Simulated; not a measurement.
# Molecular dynamics of CH4NS

Input:

```yaml
crystal:
  periodic: [false, false, false]
  atoms:
    - { symbol: C, position_ang: [0.249, -0.5045, 0.0929] }
    - { symbol: "N", position_ang: [0.1512, -0.8009, 1.3166] }
    - { symbol: S, position_ang: [-0.9584, 1.3772, -0.5977] }
    - { symbol: H, position_ang: [-0.1952, -1.1854, -0.6206] }
    - { symbol: H, position_ang: [1.0168, 0.1746, -0.3099] }
    - { symbol: H, position_ang: [0.5379, -0.1727, 2.0107] }
    - { symbol: H, position_ang: [-0.8012, 1.1118, -1.892] }
magnetization:
  spin_polarized: true
  initial_magnetization: 1
basis:
  gaussian: { orbitals: def2-SVP }
hamiltonian:
  xc: hf
md:
  timestep: 0.5
  n_steps: 150
  ensemble: nve
  temperature: 300.0
  initial_velocities: maxwell_boltzmann
  seed: 522828
```

Run as:

```bash
$ dft run input.yaml --threads 1 --pin off --max-ram 2048MiB --backend cpu --events-out ev --progress --plain --runs-dir out
```

It starts from a rough guess of a transition structure, not a stationary point.

Output, in part (one step line in 3, the closing report, with atoms numbered from 0):

```
md step     0: t =     0.00 fs  T =   300.0 K  F+E_penalty+E_count = -13385.06352908 eV  E_kin = 0.193890 eV  conserved = -13384.86963908 eV  (171 SCF iters)
md step     3: t =     1.50 fs  T =   322.5 K  F+E_penalty+E_count = -13385.07701728 eV  E_kin = 0.208448 eV  conserved = -13384.86856941 eV  (39 SCF iters)
md step     6: t =     3.00 fs  T =   434.5 K  F+E_penalty+E_count = -13385.14973439 eV  E_kin = 0.280802 eV  conserved = -13384.86893262 eV  (39 SCF iters)
md step     9: t =     4.50 fs  T =   570.1 K  F+E_penalty+E_count = -13385.23847428 eV  E_kin = 0.368454 eV  conserved = -13384.87002046 eV  (39 SCF iters)
md step    12: t =     6.00 fs  T =   553.8 K  F+E_penalty+E_count = -13385.22690386 eV  E_kin = 0.357929 eV  conserved = -13384.86897493 eV  (37 SCF iters)
md step    15: t =     7.50 fs  T =   532.0 K  F+E_penalty+E_count = -13385.21285015 eV  E_kin = 0.343816 eV  conserved = -13384.86903400 eV  (38 SCF iters)
md step    18: t =     9.00 fs  T =   511.1 K  F+E_penalty+E_count = -13385.19981735 eV  E_kin = 0.330296 eV  conserved = -13384.86952145 eV  (38 SCF iters)
md step    21: t =    10.50 fs  T =   427.2 K  F+E_penalty+E_count = -13385.14459208 eV  E_kin = 0.276108 eV  conserved = -13384.86848361 eV  (38 SCF iters)
md step    24: t =    12.00 fs  T =   449.2 K  F+E_penalty+E_count = -13385.15889266 eV  E_kin = 0.290303 eV  conserved = -13384.86858987 eV  (40 SCF iters)
md step    27: t =    13.50 fs  T =   559.4 K  F+E_penalty+E_count = -13385.23109867 eV  E_kin = 0.361539 eV  conserved = -13384.86955939 eV  (37 SCF iters)
md step    30: t =    15.00 fs  T =   603.3 K  F+E_penalty+E_count = -13385.25877843 eV  E_kin = 0.389941 eV  conserved = -13384.86883752 eV  (37 SCF iters)
md step    33: t =    16.50 fs  T =   681.3 K  F+E_penalty+E_count = -13385.30922451 eV  E_kin = 0.440351 eV  conserved = -13384.86887350 eV  (40 SCF iters)
md step    36: t =    18.00 fs  T =   787.5 K  F+E_penalty+E_count = -13385.37871562 eV  E_kin = 0.508954 eV  conserved = -13384.86976151 eV  (40 SCF iters)
md step    39: t =    19.50 fs  T =   786.1 K  F+E_penalty+E_count = -13385.37713527 eV  E_kin = 0.508084 eV  conserved = -13384.86905173 eV  (46 SCF iters)
md step    42: t =    21.00 fs  T =   791.8 K  F+E_penalty+E_count = -13385.38049583 eV  E_kin = 0.511722 eV  conserved = -13384.86877431 eV  (47 SCF iters)
md step    45: t =    22.50 fs  T =   849.6 K  F+E_penalty+E_count = -13385.41878512 eV  E_kin = 0.549107 eV  conserved = -13384.86967786 eV  (52 SCF iters)
md step    48: t =    24.00 fs  T =   838.2 K  F+E_penalty+E_count = -13385.41068496 eV  E_kin = 0.541712 eV  conserved = -13384.86897259 eV  (80 SCF iters)
md step    51: t =    25.50 fs  T =   853.8 K  F+E_penalty+E_count = -13385.42103946 eV  E_kin = 0.551795 eV  conserved = -13384.86924465 eV  (44 SCF iters)
md step    54: t =    27.00 fs  T =   876.8 K  F+E_penalty+E_count = -13385.43602788 eV  E_kin = 0.566676 eV  conserved = -13384.86935173 eV  (79 SCF iters)
md step    57: t =    28.50 fs  T =   874.3 K  F+E_penalty+E_count = -13385.43404243 eV  E_kin = 0.565083 eV  conserved = -13384.86895924 eV  (77 SCF iters)
md step    60: t =    30.00 fs  T =   905.8 K  F+E_penalty+E_count = -13385.45458883 eV  E_kin = 0.585424 eV  conserved = -13384.86916514 eV  (79 SCF iters)
md step    63: t =    31.50 fs  T =   931.9 K  F+E_penalty+E_count = -13385.47170948 eV  E_kin = 0.602289 eV  conserved = -13384.86942097 eV  (77 SCF iters)
md step    66: t =    33.00 fs  T =   932.8 K  F+E_penalty+E_count = -13385.47143442 eV  E_kin = 0.602888 eV  conserved = -13384.86854665 eV  (247 SCF iters)
md step    69: t =    34.50 fs  T =  1034.2 K  F+E_penalty+E_count = -13385.53778646 eV  E_kin = 0.668412 eV  conserved = -13384.86937460 eV  (113 SCF iters)
md step    72: t =    36.00 fs  T =  1110.2 K  F+E_penalty+E_count = -13385.58717114 eV  E_kin = 0.717537 eV  conserved = -13384.86963367 eV  (113 SCF iters)
md step    75: t =    37.50 fs  T =  1103.2 K  F+E_penalty+E_count = -13385.58166731 eV  E_kin = 0.712970 eV  conserved = -13384.86869702 eV  (129 SCF iters)
md step    78: t =    39.00 fs  T =  1155.7 K  F+E_penalty+E_count = -13385.61617392 eV  E_kin = 0.746928 eV  conserved = -13384.86924639 eV  (107 SCF iters)
md step    81: t =    40.50 fs  T =  1178.8 K  F+E_penalty+E_count = -13385.63173196 eV  E_kin = 0.761851 eV  conserved = -13384.86988066 eV  (93 SCF iters)
md step    84: t =    42.00 fs  T =  1088.8 K  F+E_penalty+E_count = -13385.57229218 eV  E_kin = 0.703667 eV  conserved = -13384.86862509 eV  (103 SCF iters)
md step    87: t =    43.50 fs  T =  1083.0 K  F+E_penalty+E_count = -13385.56902631 eV  E_kin = 0.699975 eV  conserved = -13384.86905166 eV  (137 SCF iters)
md step    90: t =    45.00 fs  T =  1117.5 K  F+E_penalty+E_count = -13385.59166110 eV  E_kin = 0.722253 eV  conserved = -13384.86940772 eV  (135 SCF iters)
md step    93: t =    46.50 fs  T =  1126.6 K  F+E_penalty+E_count = -13385.59672374 eV  E_kin = 0.728132 eV  conserved = -13384.86859164 eV  (98 SCF iters)
md step    96: t =    48.00 fs  T =  1232.9 K  F+E_penalty+E_count = -13385.66604967 eV  E_kin = 0.796838 eV  conserved = -13384.86921136 eV  (98 SCF iters)
md step    99: t =    49.50 fs  T =  1321.0 K  F+E_penalty+E_count = -13385.72392540 eV  E_kin = 0.853776 eV  conserved = -13384.87014933 eV  (94 SCF iters)
md step   102: t =    51.00 fs  T =  1253.1 K  F+E_penalty+E_count = -13385.67864218 eV  E_kin = 0.809885 eV  conserved = -13384.86875748 eV  (92 SCF iters)
md step   105: t =    52.50 fs  T =  1232.7 K  F+E_penalty+E_count = -13385.66586824 eV  E_kin = 0.796716 eV  conserved = -13384.86915177 eV  (99 SCF iters)
md step   108: t =    54.00 fs  T =  1222.0 K  F+E_penalty+E_count = -13385.65932464 eV  E_kin = 0.789754 eV  conserved = -13384.86957095 eV  (95 SCF iters)
md step   111: t =    55.50 fs  T =  1143.9 K  F+E_penalty+E_count = -13385.60805144 eV  E_kin = 0.739307 eV  conserved = -13384.86874473 eV  (101 SCF iters)
md step   114: t =    57.00 fs  T =  1135.2 K  F+E_penalty+E_count = -13385.60247577 eV  E_kin = 0.733692 eV  conserved = -13384.86878339 eV  (113 SCF iters)
md step   117: t =    58.50 fs  T =  1188.0 K  F+E_penalty+E_count = -13385.63740433 eV  E_kin = 0.767800 eV  conserved = -13384.86960432 eV  (121 SCF iters)
md step   120: t =    60.00 fs  T =  1181.4 K  F+E_penalty+E_count = -13385.63243351 eV  E_kin = 0.763570 eV  conserved = -13384.86886346 eV  (63 SCF iters)
md step   123: t =    61.50 fs  T =  1215.2 K  F+E_penalty+E_count = -13385.65459025 eV  E_kin = 0.785401 eV  conserved = -13384.86918895 eV  (62 SCF iters)
md step   126: t =    63.00 fs  T =  1256.1 K  F+E_penalty+E_count = -13385.68122422 eV  E_kin = 0.811794 eV  conserved = -13384.86943036 eV  (73 SCF iters)
md step   129: t =    64.50 fs  T =  1261.3 K  F+E_penalty+E_count = -13385.68400302 eV  E_kin = 0.815203 eV  conserved = -13384.86879969 eV  (70 SCF iters)
md step   132: t =    66.00 fs  T =  1321.7 K  F+E_penalty+E_count = -13385.72355897 eV  E_kin = 0.854201 eV  conserved = -13384.86935770 eV  (52 SCF iters)
md step   135: t =    67.50 fs  T =  1341.3 K  F+E_penalty+E_count = -13385.73651568 eV  E_kin = 0.866869 eV  conserved = -13384.86964640 eV  (53 SCF iters)
md step   138: t =    69.00 fs  T =  1283.7 K  F+E_penalty+E_count = -13385.69834303 eV  E_kin = 0.829670 eV  conserved = -13384.86867308 eV  (55 SCF iters)
md step   141: t =    70.50 fs  T =  1277.9 K  F+E_penalty+E_count = -13385.69552115 eV  E_kin = 0.825939 eV  conserved = -13384.86958207 eV  (58 SCF iters)
md step   144: t =    72.00 fs  T =  1211.5 K  F+E_penalty+E_count = -13385.65219966 eV  E_kin = 0.783008 eV  conserved = -13384.86919164 eV  (58 SCF iters)
md step   147: t =    73.50 fs  T =  1136.6 K  F+E_penalty+E_count = -13385.60296615 eV  E_kin = 0.734573 eV  conserved = -13384.86839270 eV  (89 SCF iters)
md step   150: t =    75.00 fs  T =  1189.5 K  F+E_penalty+E_count = -13385.63783898 eV  E_kin = 0.768743 eV  conserved = -13384.86909567 eV  (377 SCF iters)
Total energy: -13385.63783898 eV, -491.9131174713 hartree
Atom 0 at     0.910836    -1.486223     0.482960 Å, force    -1.060205    -0.864497     1.133444 eV/Å
Atom 1 at     0.322170    -0.989652     1.506239 Å, force     2.425201    -0.418285    -0.736947 eV/Å
Atom 2 at    -1.355693     1.897448    -0.868876 Å, force     0.423559     0.161682    -0.454999 eV/Å
Atom 3 at     0.318162    -1.800712    -0.391586 Å, force     0.399634     0.537301     0.188028 eV/Å
Atom 4 at     1.959477    -1.834839     0.540512 Å, force    -0.431873     0.443348    -0.451108 eV/Å
Atom 5 at     1.095136    -0.917735     2.193053 Å, force    -1.330673     0.310486    -0.136859 eV/Å
Atom 6 at    -0.440339     2.255551    -1.811900 Å, force    -0.425644    -0.170035     0.458441 eV/Å
Dipole moment:     0.568225    -0.123453    -0.247582 e Å
```

All steps were run. The conserved energy stayed within 0.19 meV per atom of its start (net change 0.078 meV per atom), so the integration is sound. The system heated up, since it started high on the potential surface and ran downhill. A run of 0.075 ps of so small a system gives no equilibrium averages.

The step under study would form C1–S3. These pairs go: C1–S3 2.34 → 4.29 Å. In the last frame they stand as before the step (other bonds may differ from the relaxed reactants and products). It ends as CH3N + HS. Pairs count as bonded within 1.25 times the sum of covalent radii (0.12 Å more for H–H).

Last frame:

```xyz
7
Properties=species:S:1:pos:R:3
C 0.911 -1.486 0.483
N 0.322 -0.990 1.506
S -1.356 1.897 -0.869
H 0.318 -1.801 -0.392
H 1.960 -1.835 0.540
H 1.095 -0.918 2.193
H -0.440 2.256 -1.812
```

Run time: 3.2 min on 1 thread of Arm Neoverse V1 (shared host), peak memory 0.13 GiB.
